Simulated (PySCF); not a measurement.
One of the candidates below gave these computed data.

All candidates are C4H11N.

* Dipole: 0.42 D [B3LYP/def2-SVPD]
* Couplings: largest of the computed one-bond spin–spin couplings (means over like bonds): 13C–1H +137.6 (×6), 13C–1H +134.3 (×2), 13C–1H +132.3 (×3), 13C–13C +41.2, 15N–13C -5.6 (×2), 15N–13C -5.5 Hz [B3LYP/pcJ-1, spin–dipole term left out for some pairs]
* 13C NMR: chemical shifts (computed TMS as zero) by class: 55.6 (1 C), 45.7 (2 C), 16.4 (1 C) ppm [GIAO B97-2/pcSseg-2]
* 1H NMR: chemical shifts (computed TMS as zero) by class: 2.17 (2 H), 2.16 (6 H), 1.06 (3 H) ppm [GIAO B97-2/pcSseg-2]
* UV, strongest line: among the 10 lowest singlet transitions: S4 at 6.81 eV (182 nm, f = 0.069) [TDDFT B3LYP/def2-SVPD]
* Rotational structure: rotational constants A, B, C: 8.091, 3.640, 2.774 GHz [PBE0-D3(BJ)/def2-SVP]
* XPS: C1s 290.5, C1s 291.2, C1s 291.2 (×2), N1s 404.6 eV [ΔSCF SCAN, pcX-2 on the ionised atom, pcseg-1 elsewhere, spin-free X2C]

The electronic properties come from PySCF, for the isolated species, density fitting. Levels stand in brackets. Geometry: PBE0-D3(BJ)/def2-SVP, one conformer, isolated molecule. NMR values are class means; diastereotopic atoms form classes of their own.

**Question.** Which candidate is it?
A. `CCCNC`
B. `CCN(C)C`
C. `CC[C@@H](C)N`
D. `CC(C)CN`

**Answer.** B. It is `CCN(C)C`. Numbering: `[CH3:1][CH2:2][N:3]([CH3:4])[CH3:5]`. Its formula, C4H11N, gives 0 degrees of unsaturation, so no ring and no π bond. 4 carbons fall into 3 classes; from least to most shielded: sp3 carbon bound to nitrogen [C2] (55.6 ppm), N-methyl carbon [C4/C5] (45.7 ppm, 2 C, up to 7.1 ppm apart in this geometry), methyl carbon [C1] (16.4 ppm). Hydrogen classes from least to most shielded: 2 H on an sp3 carbon bound to nitrogen, C2 (2.17 ppm, a mean of values up to 0.6 ppm apart in this geometry), 6 H on 2 N-methyl carbons, C4/C5 (2.16 ppm, a mean of values up to 1.3 ppm apart in this geometry), 3 H on a methyl carbon, C1 (1.06 ppm). The couplings run between: +137.6 Hz, N-methyl carbon [C4] and its hydrogen (with 5 like pairs); +134.3 Hz, sp3 carbon bound to nitrogen [C2] and its hydrogen (with 1 like pair); +132.3 Hz, methyl carbon [C1] and its hydrogen (with 2 like pairs); +41.2 Hz, methyl carbon [C1] and sp3 carbon bound to nitrogen [C2]; -5.6 Hz, tertiary amine nitrogen [N3] and N-methyl carbon [C4] (with 1 like pair); -5.5 Hz, tertiary amine nitrogen [N3] and sp3 carbon bound to nitrogen [C2]. The core levels belong to: C1s 290.5 eV, methyl carbon [C1]; C1s 291.2 eV, sp3 carbon bound to nitrogen [C2]; C1s 291.2 eV, N-methyl carbon [C4/C5]; N1s 404.6 eV, tertiary amine nitrogen [N3]. One atom of each topological class was ionised and stands for its class. The optimised geometry has point group C1 and is an asymmetric top.

The others, at the same levels:
- `CC(C)CN` fails: its computed core binding energies are C1s 290.4, C1s 290.4 (×2), C1s 291.1, N1s 404.9 eV, rotational constant A is 7.507 GHz (against 8.091 GHz) and smallest rotational constant is 2.646 GHz (against 2.774 GHz).
- `CCCNC` fails: its computed core binding energies are C1s 290.5, C1s 290.6, C1s 291.1, C1s 291.3, N1s 404.7 eV, rotational constant A is 18.966 GHz (against 8.091 GHz) and smallest rotational constant is 1.945 GHz (against 2.774 GHz).
- `CC[C@@H](C)N` fails: its computed core binding energies are C1s 290.4, C1s 290.4, C1s 290.5, C1s 291.2, N1s 404.7 eV, rotational constant A is 7.621 GHz (against 8.091 GHz) and smallest rotational constant is 2.625 GHz (against 2.774 GHz).

Each candidate is one conformer, not necessarily the lowest. Dipoles, sizes and rotational constants follow the conformer. The torsions of the flexible species, by atom-mapped SMILES:
- `[CH3:1][CH2:2][N:3]([CH3:4])[CH3:5]`: C1–C2–N3–C4 -64°
- `[CH3:1][CH:2]([CH3:3])[CH2:4][NH2:5]`: C1–C2–C4–N5 176°, H–N5–C4–C2 173°, H–N5–C4–C2 -69°
- `[CH3:1][CH2:2][CH2:3][NH:4][CH3:5]`: C1–C2–C3–N4 -177°, C2–C3–N4–C5 180°
- `[CH3:1][CH2:2][C@@H:3]([CH3:4])[NH2:5]`: C1–C2–C3–C4 62°, H–N5–C3–C2 178°, H–N5–C3–C2 61°

Timing: 11 timed runs behind this (inputs of 16 atoms) took 32 to 62 s of wall time each (median 44 s), on one thread (processor not recorded). Of these: B3LYP/pcJ-1 indirect spin-spin coupling, 42 s; TDDFT B3LYP/def2-SVPD, 48 s; PBE0-D3(BJ)/def2-SVP geometry optimisation (4 runs), 41 to 62 s each; B97-2/pcSseg-2 NMR shielding, 62 s. The times give a sense of scale, and aren't a controlled comparison.
